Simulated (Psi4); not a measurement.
**DSD-PBEP86/def2-SVPD (density fitting for correlation) run of SiPH5 (SMILES [SiH3]P)**

What is the energy change on altering one bond length of SiPH5 at DSD-PBEP86/def2-SVPD (density fitting for correlation)? 

Program for the calculation: Psi4 1.11.

### 1 The system as given

SiPH5: 7 atoms, total charge 0, spin state singlet. SMILES: `[SiH3]P`. The coordinates come from a GFN2-xTB relaxation.

Bond lengths: Si1–P2 2.234 Å, Si1–H3 1.462 Å, Si1–H4 1.462 Å, Si1–H5 1.465 Å, P2–H6 1.383 Å, P2–H7 1.383 Å. Angles: Si1–P2–H6 95.7°, Si1–P2–H7 95.8°, P2–Si1–H3 106.9°, P2–Si1–H4 106.8°, P2–Si1–H5 113.1°, H6–P2–H7 92.2°, H3–Si1–H4 111.1°, H3–Si1–H5 109.5°, H4–Si1–H5 109.5°.

### 2 The energy at DSD-PBEP86/def2-SVPD (density fitting for correlation)

calc.inp reads:

```
memory 1600 MB

molecule {
  Si    -0.640830    -0.361550    -0.395920
  P      1.061310    -0.009120     1.007680
  H     -1.825500    -0.602940     0.426340
  H     -0.298920    -1.544330    -1.184630
  H     -0.890510     0.768910    -1.293660
  H      0.664680     1.260240     1.387120
  H      1.929760     0.488790     0.053060
  symmetry c1
  no_reorient
  no_com
}

set {
  basis                def2-SVPD
  puream               true
  e_convergence        1e-09
  d_convergence        1e-08
  scf_type             pk
  dft_radial_points    99
  dft_spherical_points 590
  num_frozen_docc      10
}

energy('dsd-pbep86')
```

Run with:

```console
$ psi4 -n 1 calc.inp calc.out
```

calc.out:

```text
[...]
  Running in c1 symmetry.
[...]
  Nuclear repulsion =   91.502975466955917
[...]
  Multiplicity = 1
[...]
  Nalpha       = 17
  Nbeta        = 17
[...]
    Number of basis functions: 88
[...]
   @RKS iter   1:  -632.87437394457902   -3.78207e-01   1.83820e-03 DIIS/ADIIS
[...]
   @RKS iter  10:  -632.90085296684788   -2.16005e-12   3.83461e-09 DIIS
[...]
    Orbital Energies [Eh]
    ---------------------
    Doubly Occupied:
       1A    -78.904075     2A    -67.832526     3A     -7.156990
       4A     -5.841287     5A     -5.144767     6A     -5.144142
       7A     -5.142360     8A     -4.035384     9A     -4.034833
      10A     -4.034740    11A     -0.797191    12A     -0.650342
      13A     -0.495283    14A     -0.460922    15A     -0.442691
      16A     -0.410957    17A     -0.336309
[...]
  @RKS Final Energy:  -632.90085296684788
   => Energetics <=
    Nuclear Repulsion Energy =             91.5029754669559168
    One-Electron Energy =               -1057.8070836920860529
    Two-Electron Energy =                 346.4649804052634749
    DFT Exchange-Correlation Energy =     -13.0617251469813507
    Empirical Dispersion Energy =           0.0000000000000000
    VV10 Nonlocal Energy =                  0.0000000000000000
    Total Energy =                       -632.9008529668479923
[...]
 Multipole Moments:
 ------------------------------------------------------------------------------------
     Multipole            Electronic (a.u.)      Nuclear  (a.u.)        Total (a.u.)
 ------------------------------------------------------------------------------------
 L = 1.  Multiply by 2.5417464519 to convert [e a0] to [Debye]
 Dipole X            :        -12.4420617           12.3352629           -0.1067989
 Dipole Y            :          9.3312191           -9.1232765            0.2079426
 Dipole Z            :        -17.1535430           16.9329854           -0.2205576
 Magnitude           :                                                    0.3213903
[...]
```

Wall time 14 s (1 thread of AMD EPYC 7B13 (Zen 3), shared host); peak memory 0.8 GiB.

### 3 The distorted shape, same level

calc.inp reads:

```
memory 1600 MB

molecule geom {
  0 1
  Si    -0.323532    -1.377020    -0.699467
  P      1.378608    -1.024590     0.704133
  H     -1.508202    -1.618410     0.122793
  H      0.018378    -2.559800    -1.488177
  H     -0.573212    -0.246560    -1.597207
  H      0.664680     1.260240     1.387120
  H      2.247058    -0.526680    -0.250487
  symmetry c1
  no_reorient
  no_com
}

set globals {
  puream true
  e_convergence 1e-09
  d_convergence 1e-08
  scf_type pk
  dft_radial_points 99
  dft_spherical_points 590
  num_frozen_docc 10
}

energy('dsd-pbep86/def2-SVPD')
print_variables()
```

Run with:

```console
$ psi4 calc.inp calc.out -n 1
```

calc.out:

```text
[...]
  Running in c1 symmetry.
[...]
  Nuclear repulsion =   88.210948712949431
[...]
  Multiplicity = 1
[...]
  Nalpha       = 17
  Nbeta        = 17
[...]
    Number of basis functions: 88
[...]
   @RKS iter   1:  -632.70901902477306   -5.27773e-01   2.42440e-03 ADIIS/DIIS
[...]
   @RKS iter  11:  -632.77524982729551   -3.46745e-11   7.19633e-09 DIIS
[...]
    Orbital Energies [Eh]
    ---------------------
    Doubly Occupied:
       1A    -78.955882     2A    -67.841161     3A     -7.202262
       4A     -5.850197     5A     -5.189965     6A     -5.188217
       7A     -5.186556     8A     -4.044433     9A     -4.043633
      10A     -4.043512    11A     -0.783195    12A     -0.650145
      13A     -0.478808    14A     -0.463026    15A     -0.436651
      16A     -0.365853    17A     -0.321847
[...]
  @RKS Final Energy:  -632.77524982729551
   => Energetics <=
    Nuclear Repulsion Energy =             88.2109487129494312
    One-Electron Energy =               -1050.6447954854315867
    Two-Electron Energy =                 342.6713220499191834
    DFT Exchange-Correlation Energy =     -13.0127251047324588
    Empirical Dispersion Energy =           0.0000000000000000
    VV10 Nonlocal Energy =                  0.0000000000000000
    Total Energy =                       -632.7752498272955108
[...]
 Multipole Moments:
 ------------------------------------------------------------------------------------
     Multipole            Electronic (a.u.)      Nuclear  (a.u.)        Total (a.u.)
 ------------------------------------------------------------------------------------
 L = 1.  Multiply by 2.5417464519 to convert [e a0] to [Debye]
 Dipole X            :        -32.1171441           32.1222714            0.0051273
 Dipole Y            :         72.1053465          -72.4489627           -0.3436162
 Dipole Z            :          1.5022481           -1.9964975           -0.4942495
 Magnitude           :                                                    0.6019809
[...]
```

Run time: 15 s. Hardware: 1 thread of AMD EPYC 7B13 (Zen 3), shared host; peak memory 0.79 GiB.

### 4 What came out

At DSD-PBEP86/def2-SVPD (density fitting for correlation), 10 core orbitals frozen:

```
                                                         quantity          value
                                        first shape: total energy  -633.03475 Eh
                   first shape: HOMO energy (SCF part's orbitals)       -9.15 eV
                   first shape: LUMO energy (SCF part's orbitals)        1.54 eV
                 first shape: HOMO–LUMO gap (SCF part's orbitals)       10.69 eV
                                    distorted shape: total energy  -632.91995 Eh
               distorted shape: HOMO energy (SCF part's orbitals)       -8.76 eV
               distorted shape: LUMO energy (SCF part's orbitals)       -1.49 eV
             distorted shape: HOMO–LUMO gap (SCF part's orbitals)        7.26 eV
energy change with the P2–H6 bond stretched from 1.383 to 2.489 Å       3.124 eV
```

In words: With the P2–H6 bond stretched from 1.383 to 2.489 Å the energy rises by 3.12 eV (72 kcal/mol). The first shape isn't relaxed at this level, so the change isn't measured from a minimum. A restricted reference can't describe the breaking bond well at this length.
